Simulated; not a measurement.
The gradient vanishes at this geometry of C2H3F (point group Cs).

```xyz
6

C      0.9868    -0.3118    -0.4884
C     -0.4246    -0.0558    -0.0814
F      1.7503     0.2929     0.4318
H     -1.1298    -0.5164    -0.7807
H     -0.5962     1.0358    -0.0232
H     -0.5864    -0.4445     0.9420
```
Charge 0, spin multiplicity 1.

Q: A frequency calculation with PBE-D3(BJ)/def2-TZVP, restricted follows. What does it show?

A: First-order saddle, 208i cm⁻¹. Harmonic wavenumbers (cm⁻¹): 208i, 493, 686, 931, 993, 1138 (the lowest ones). The lowest imaginary mode moves mainly H5, H6, H4. Stepping along it and relaxing lowers the energy by 0.87 kcal/mol: the bonds are kept (that point against this one: another conformation, F–C–C–H torsions 5/118/132° against 58/180°), and the point group is then C1 (minimum). The finite-difference Hessian keeps the D3 coordination weights fixed. Another start of this set ends 54.0 kcal/mol lower than the final point (C=CF; Cs). The multiplicity was held at 1; other spin states were not compared, and one may lie lower.
